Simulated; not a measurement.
C2H5O (2-hydroxyethyl, CH2CH2OH), charge -1, triplet, at a fixed geometry not relaxed for this state (a higher spin typed on purpose: for a closed-shell molecule this is an excited state).

The input:
Input:
```yaml
crystal:
  periodic: [false, false, false]
  atoms:
    - {symbol: C, position_ang: [1.12145800, -0.48206800, 0.00000000]}
    - {symbol: C, position_ang: [-0.04672300, 0.47777600, 0.00000000]}
    - {symbol: O, position_ang: [-1.23680600, -0.30935500, 0.00000000]}
    - {symbol: H, position_ang: [-1.99334600, 0.29984000, 0.00000000]}
    - {symbol: H, position_ang: [-0.00416600, 1.12582200, 0.88693300]}
    - {symbol: H, position_ang: [-0.00416600, 1.12582200, -0.88693300]}
    - {symbol: H, position_ang: [1.08187600, -1.11892000, 0.88588100]}
    - {symbol: H, position_ang: [1.08187600, -1.11892000, -0.88588100]}
basis:
  gaussian:
    orbitals: cc-pVDZ
hamiltonian:
  xc: hf
total_charge: -1
magnetization: {spin_polarized: true, initial_magnetization: 2}
```

Question: What total energy does HF/cc-pVDZ give?

Answer: -153.274693 Ha

Question: Estimate the number of basis functions that HF/cc-pVDZ returns for this input.

Answer: 67

Question: Predict the <S^2> from HF/cc-pVDZ.

Answer: 2.009

In this triplet the extra electron isn't bound: only the compact basis, which has no diffuse functions, keeps it near the molecule. The total energy therefore belongs to this basis and not to a physical bound state; with diffuse functions it would fall towards that of the neutral radical and a free electron.
